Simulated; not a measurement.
The input, for the program:

```yaml
crystal:
  periodic: [false, false, false]
  atoms:
    - {symbol: C, position_ang: [0.000000, 0.000000, 1.062915]}
    - {symbol: Mg, position_ang: [0.000000, 0.000000, -0.759086]}
    - {symbol: H, position_ang: [0.000000, 0.000000, 2.151699]}
    - {symbol: H, position_ang: [0.000000, 0.000000, -2.455528]}
basis:
  gaussian: {orbitals: 6-31G}
magnetization: {spin_polarized: false, initial_magnetization: 2}
correlation: {method: sc_nevpt2, electrons: outside_noble_gas}
```

```sh
$ dft run in.yaml --threads 1 --pin off --events-out ev --progress --plain --max-ram 2393MiB
```

Task: How does this run end?

Result: Refused. The input was made wrong on purpose (method needs an active space), so the run isn't a sound calculation of what was asked.
```
Error: this correlation method needs an active space: name one as the reference
```

Cost: the CCSD(T)/6-31G run behind this (4 atoms in its input) lasted 0.03 s of wall time on one thread of Arm Neoverse V1. The host was shared, and the program was a development build.
